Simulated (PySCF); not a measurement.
Identify the compound

The spectra below were simulated for a compound C4H8O.

1H NMR (600 MHz, computed): δ 6.77 (dd, J = 15.7, 8.6 Hz, 1H), 4.12 (dd, J = 8.6, 4.0 Hz, 1H), 4.02 (dd, J = 15.7, 4.0 Hz, 1H), 3.71 (q, J = 7.3 Hz, 2H), 1.40 (t, J = 7.3 Hz, 3H).

13C{1H} NMR (computed): δ 160.2 (CH), 86.7 (CH2), 64.5 (CH2), 17.1 (CH3).

Isolated molecule, rapidly exchanging positions averaged, no relativistic terms, single conformer. Geometry: GFN2-xTB; PBE0/pcSseg-1 with gauge-including orbitals; J: B3LYP/pcJ-1 (without the spin–dipole term); PySCF.

Chemical shifts δ = σref − σ; 1H, 13C vs TMS, all at this level.

Which of these isomers gave the spectra?
A. C=COCC
B. CC(C)C=O
C. C[C@@H]1O[C@H]1C

## Answers

A. 

Rings plus π bonds: 1 (no ring in the answer). 4 carbon signals for 4 carbons: no two carbons are equivalent. Carbon types of the structure: 1 × CH, 2 × CH2, 1 × CH3, which accounts for all hydrogens. δC 160.2: alkene carbon bearing oxygen; an sp2 carbon further deshielded by the attached heteroatom. δC 86.7: β carbon of an enol-ether or enamine type C=C; the O or N lone pair pushes π density onto this β carbon and shields it. δC 64.5: sp3 CH2 bonded to O; pulled downfield by the heteroatom. δC 17.1: methyl carbon; aliphatic region, no heteroatom directly attached. δH 3.71: hydrogen on an sp3 CH2 bonded to O; its carbon carries O, which withdraws density. The protons at 4.02 and 6.77 share a coupling of 15.7 Hz (vicinal, trans across C=C). The protons at 4.12 and 6.77 share a coupling of 8.6 Hz (vicinal, cis across C=C). The protons at 3.71 and 1.40 share a coupling of 7.3 Hz (vicinal). The protons at 4.12 and 4.02 share a coupling of 4.0 Hz (geminal).

The others: CC(C)C=O would give 3 carbon signals, not 4; C[C@@H]1O[C@H]1C would give 2 carbon signals, not 4.

Splittings below 1 Hz are ignored in the labels, and close J values are merged. Unscaled 3J(H,H) at this level run about 10 % above measured values. Shifts are as computed. Against solution values, carbons near 30 ppm lie about +3 ppm off and those near 130 ppm about +5 ppm. Of 1211 compounds with measured shifts, 218 miss one by over three times the rms of a fit or turn the order of signals round; such compounds aren't used in these exercises.

Wall time of the runs with 13 atoms in the input: PBE0/pcSseg-1 NMR shielding (3 runs), 8.6 to 18 s each; B3LYP/pcJ-1 indirect spin-spin coupling, 25 s. They ran on one thread (processor not recorded). Each time covers all that its run computed.
